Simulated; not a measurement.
Starting geometry of a relaxation: BF, multiplicity 1.

```xyz
2

B     -0.3219    -0.2673    -0.4382
F      0.3219     0.2673     0.4382
```
Charge 0, spin multiplicity 1.

Level of theory: PBE/def2-TZVP, unrestricted as run.

After 5 energy evaluations the energy has fallen by 2.62 kcal/mol and the intended bonds are there. The end point (C∞v): minimum.

Final geometry:
Bonds (Å): B1–F2 1.276.

No other multiplicity that converged ends lower. At the end point <S²> = 0.00. Bonds are judged by distance (1.2 times the sum of covalent radii, 1.32 for bridging hydrogen, 1.5 where pieces are held stiffly; atoms across a flat four-ring of two O, N, S or halogen bridges, and doubly bridged s-block atoms, are not joined).
